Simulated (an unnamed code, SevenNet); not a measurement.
## LiTaO3 (R3c, No. 161): properties by level of theory

```csv
level (code),equilibrium lattice constant a (Å),c axis length (Å)
SevenNet-0,5.201,13.936
PBEsol (unnamed code),5.140,13.771
PBE-D4 (unnamed code),5.155,13.858
```

The unnamed code's density-functional and Hartree–Fock values are scalar-relativistic unless marked +SOC, with PAW data made under PBE.

The computed numbers hold no vibrational or temperature effects.

The unnamed code is a program for electronic structure.
